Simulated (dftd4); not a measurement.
CH3F, charge -1, doublet, at the geometry of the source list (a state made from the parent by changing its charge; the spin is typed, not shown lowest); D4 for pbe run with dftd4 4.2.0.

Input for dftd4:
```
$ dftd4 mol.xyz --func pbe --charge -1 --json dftd4.json --noedisp --grad

# file mol.xyz
5

C     -0.06860000     0.01030000     0.00720000
F      1.27240000    -0.19110000    -0.13290000
H     -0.32610000    -0.14440000     1.05580000
H     -0.29090000     1.03300000    -0.30030000
H     -0.58680000    -0.70780000    -0.62980000
```

It wrote (shortened):

```
                    ____  _____ _____     ____  _  _
      -------------|  _ \|  ___|_   _|---|  _ \| || |------------
     |             | | | | |_    | | ___ | | | | || |_           |
     |             | |_| |  _|   | ||___|| |_| |__   _|          |
     |             |____/|_|     |_|     |____/   |_|            |
     |             ===================================           |
     |            E. Caldeweyher, S. Ehlert & S. Grimme          |
     |          Mulliken Center for Theoretical Chemistry        |
     |                    University of Bonn                     |
      -----------------------------------------------------------

Rational (Becke-Johnson) damping: pbe-D4-ATM
---------------------
  s6         1.0000
  s8         0.9595
  s9         1.0000
  a1         0.3857
  a2         4.8069
 alp        16.0000
--------------------

Dispersion energy:      -1.7233557616558E-03 Eh

Gradient norm:           2.1418281292419E-04 Eh/a0
--------------------------------------------------
     #    Z           dE/dx      dE/dy      dE/dz
--------------------------------------------------
     1    6 C    -1.588E-04  2.384E-05  1.657E-05
     2    9 F     3.041E-05 -4.566E-06 -3.179E-06
     3    1 H     3.798E-05  6.660E-06 -6.929E-05
     4    1 H     3.573E-05 -6.863E-05  1.741E-05
     5    1 H     5.465E-05  4.269E-05  3.849E-05
--------------------------------------------------

Virial:
--------------------------------------------------
      component           x          y          z
--------------------------------------------------
          x      -9.932E-06 -2.779E-05 -1.934E-05
          y      -2.779E-05 -1.908E-04  2.897E-06
          z      -1.934E-05  2.897E-06 -1.929E-04
--------------------------------------------------

[Info] Dispersion results written to 'dftd4.txt'
[Info] JSON dump of results written to 'dftd4.json'
```
